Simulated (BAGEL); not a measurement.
# C2H3FO2 (SMILES O=CC(O)F) at HF/6-31G(d) (density fitting with qzvpp-jkfit, spherical functions)

What is the energy change on altering one bond length of C2H3FO2 at HF/6-31G* (density fitting with qzvpp-jkfit, spherical functions)? 

The results are computed with BAGEL 1.2.2.

1 further run of the same task is left out (set aside as unsound or not needed).

## 1. The molecule

The species is C2H3FO2 (8 atoms), meant as a singlet with charge 0. As SMILES, `O=CC(O)F`. The shape is that of a PBE0-D4/def2-TZVP optimisation. This is one conformer, not always the lowest.

Bond lengths: O1–C2 1.198 Å, C2–C3 1.527 Å, C3–O4 1.350 Å, C3–F5 1.392 Å, C2–H6 1.105 Å, C3–H7 1.095 Å, O4–H8 0.970 Å. Angles: O1–C2–C3 120.8°, C2–C3–O4 111.6°, C2–C3–F5 104.0°, O4–C3–F5 112.0°, O1–C2–H6 122.6°, C3–C2–H6 116.5°, C2–C3–H7 112.6°, O4–C3–H7 110.1°, F5–C3–H7 106.3°, C3–O4–H8 107.5°.

## 2. The energy at HF/6-31G(d) (density fitting with qzvpp-jkfit, spherical functions)

Contents of input.json:

```json
{ "bagel" : [

{
  "title" : "molecule",
  "basis" : "6-31gs.json",
  "df_basis" : "qzvpp-jkfit",
  "angstrom" : true,
  "geometry" : [
    { "atom" : "O", "xyz" : [      -1.673800,       0.110900,       0.448400 ] },
    { "atom" : "C", "xyz" : [      -0.838400,       0.291600,      -0.390900 ] },
    { "atom" : "C", "xyz" : [       0.635600,       0.020900,      -0.098700 ] },
    { "atom" : "O", "xyz" : [       0.831500,      -0.325400,       1.191700 ] },
    { "atom" : "F", "xyz" : [       0.966700,      -1.012000,      -0.970700 ] },
    { "atom" : "H", "xyz" : [      -1.087100,       0.609700,      -1.419300 ] },
    { "atom" : "H", "xyz" : [       1.280000,       0.865200,      -0.364300 ] },
    { "atom" : "H", "xyz" : [      -0.022200,      -0.617900,       1.548000 ] }
  ]
},

{ "title" : "hf" },

{ "title" : "print", "file" : "orbitals.molden", "orbitals" : true }

]}
```

The basis set 6-31G* is read from a file made from the Basis Set Exchange's data (not shown).

The run is started by

```bash
$ BAGEL_NUM_THREADS=1 BAGEL input.json > input.out
```

The log of the run:

```text
* using 1 threads per process

  ===============================================================
  ===============================================================

  *** Geometry ***

  { "atom" : "O", "xyz" : [     -3.163024,      0.209571,      0.847353 ] },
  { "atom" : "C", "xyz" : [     -1.584346,      0.551044,     -0.738694 ] },
  { "atom" : "C", "xyz" : [      1.201110,      0.039495,     -0.186516 ] },
  { "atom" : "O", "xyz" : [      1.571307,     -0.614917,      2.251987 ] },
  { "atom" : "F", "xyz" : [      1.826798,     -1.912403,     -1.834357 ] },
  { "atom" : "H", "xyz" : [     -2.054321,      1.152166,     -2.682088 ] },
  { "atom" : "H", "xyz" : [      2.418849,      1.634991,     -0.688427 ] },
  { "atom" : "H", "xyz" : [     -0.041952,     -1.167662,      2.925296 ] },

  Number of auxiliary basis functions:      435

  Since a DF basis is specified, we compute 2- and 3-index integrals:
    o Being stored without compression. Storage requirement is 0.020 GB

  Number of basis functions:       76
  Number of electrons      :       40

    * METHOD: MOLECULE                             0.19

  *** RHF ***

  === Nuclear Repulsion ===
   179.5900692650

      * DIIS with orbital gradients will be used.

  === RHF iteration (6-31gs.json) ===
      0       -326.30616708          0.02756758           0.04
      1       -326.46429728          0.02105926           0.04
      2       -326.61509529          0.00228366           0.04
      3       -326.61764036          0.00111482           0.04
      4       -326.61824387          0.00025698           0.04
      5       -326.61832263          0.00011664           0.04
      6       -326.61833842          0.00004717           0.04
      7       -326.61834119          0.00001076           0.04
      8       -326.61834132          0.00000423           0.04
      9       -326.61834135          0.00000251           0.04
     10       -326.61834136          0.00000114           0.04
     11       -326.61834136          0.00000051           0.05
     12       -326.61834136          0.00000023           0.04
     13       -326.61834136          0.00000008           0.04
     14       -326.61834136          0.00000004           0.04
     15       -326.61834136          0.00000002           0.04
     16       -326.61834136          0.00000001           0.04
    * SCF iteration converged.

    * Permanent dipole moment:
           (    0.106572,    -0.648839,     0.484066) a.u.

    * METHOD: HF                                   0.77

    * METHOD: PRINT                                0.01

  ===============================================================
```

Run time: 1.1 s. Hardware: 1 thread of Intel Xeon 6975P-C (Granite Rapids), shared host; peak memory 0.098 GiB.

## 3. The distorted shape at the same level

Contents of calc.json:

```json
{ "bagel": [

{
  "title": "molecule",
  "basis": "6-31gs.json",
  "df_basis": "qzvpp-jkfit",
  "angstrom": true,
  "geometry": [
    { "atom": "O", "xyz": [      -2.410794,       0.246249,       0.302301 ] },
    { "atom": "C", "xyz": [      -1.575394,       0.426949,      -0.536999 ] },
    { "atom": "C", "xyz": [       0.635600,       0.020900,      -0.098700 ] },
    { "atom": "O", "xyz": [       0.831500,      -0.325400,       1.191700 ] },
    { "atom": "F", "xyz": [       0.966700,      -1.012000,      -0.970700 ] },
    { "atom": "H", "xyz": [      -1.824094,       0.745049,      -1.565399 ] },
    { "atom": "H", "xyz": [       1.280000,       0.865200,      -0.364300 ] },
    { "atom": "H", "xyz": [      -0.022200,      -0.617900,       1.548000 ] }
  ]
},

{ "title": "hf" },

{ "title": "print", "file": "orbitals.molden", "orbitals": true }

]}
```

The basis set 6-31G* is read from a file made from the Basis Set Exchange's data (not shown).

The run is started by

```bash
$ BAGEL_NUM_THREADS=1 BAGEL calc.json > calc.out
```

The log of the run:

```text
* using 1 threads per process

  ===============================================================
  ===============================================================

  *** Geometry ***

  { "atom" : "O", "xyz" : [     -4.555740,      0.465343,      0.571266 ] },
  { "atom" : "C", "xyz" : [     -2.977063,      0.806817,     -1.014781 ] },
  { "atom" : "C", "xyz" : [      1.201110,      0.039495,     -0.186516 ] },
  { "atom" : "O", "xyz" : [      1.571307,     -0.614917,      2.251987 ] },
  { "atom" : "F", "xyz" : [      1.826798,     -1.912403,     -1.834357 ] },
  { "atom" : "H", "xyz" : [     -3.447038,      1.407939,     -2.958175 ] },
  { "atom" : "H", "xyz" : [      2.418849,      1.634991,     -0.688427 ] },
  { "atom" : "H", "xyz" : [     -0.041952,     -1.167662,      2.925296 ] },

  Number of auxiliary basis functions:      435

  Since a DF basis is specified, we compute 2- and 3-index integrals:
    o Being stored without compression. Storage requirement is 0.020 GB

  Number of basis functions:       76
  Number of electrons      :       40

    * METHOD: MOLECULE                             0.18

  *** RHF ***

  === Nuclear Repulsion ===
   160.7959898542

      * DIIS with orbital gradients will be used.

  === RHF iteration (6-31gs.json) ===
      0       -326.17930551          0.02787898           0.05
      1       -326.31292348          0.02290109           0.05
      2       -326.50010272          0.00282076           0.04
      3       -326.50393425          0.00130876           0.04
      4       -326.50496096          0.00034868           0.04
      5       -326.50511590          0.00015697           0.04
      6       -326.50514743          0.00007030           0.04
      7       -326.50515470          0.00002240           0.04
      8       -326.50515520          0.00000795           0.04
      9       -326.50515526          0.00000352           0.04
     10       -326.50515528          0.00000184           0.04
     11       -326.50515528          0.00000082           0.04
     12       -326.50515528          0.00000043           0.04
     13       -326.50515528          0.00000027           0.04
     14       -326.50515528          0.00000011           0.04
     15       -326.50515528          0.00000004           0.04
     16       -326.50515528          0.00000002           0.04
     17       -326.50515528          0.00000001           0.04
     18       -326.50515528          0.00000000           0.04
    * SCF iteration converged.

    * Permanent dipole moment:
           (    0.076577,    -0.580934,     0.405382) a.u.

    * METHOD: HF                                   0.94

    * METHOD: PRINT                                0.01

  ===============================================================
```

It took 1.3 s on 1 thread of Intel Xeon 6975P-C (Granite Rapids), shared host; peak memory 0.098 GiB.

## 4. Outcome

At HF/6-31G* (density fitting with qzvpp-jkfit, spherical functions):

| quantity | value |
| --- | --- |
| first shape: total energy | -326.61834 Eh |
| first shape: dipole moment | 2.08 D |
| first shape: HOMO energy | -12.45 eV |
| first shape: LUMO energy | 3.11 eV |
| first shape: HOMO–LUMO gap | 15.56 eV |
| distorted shape: total energy | -326.50516 Eh |
| distorted shape: dipole moment | 1.81 D |
| distorted shape: HOMO energy | -9.58 eV |
| distorted shape: LUMO energy | 2.88 eV |
| distorted shape: HOMO–LUMO gap | 12.46 eV |
| energy change with the C2–C3 bond stretched from 1.527 to 2.290 Å | 3.080 eV |

In words: With the C2–C3 bond stretched from 1.527 to 2.290 Å the energy rises by 3.08 eV (297 kJ/mol). The first shape isn't relaxed at this level, so the change isn't measured from a minimum.
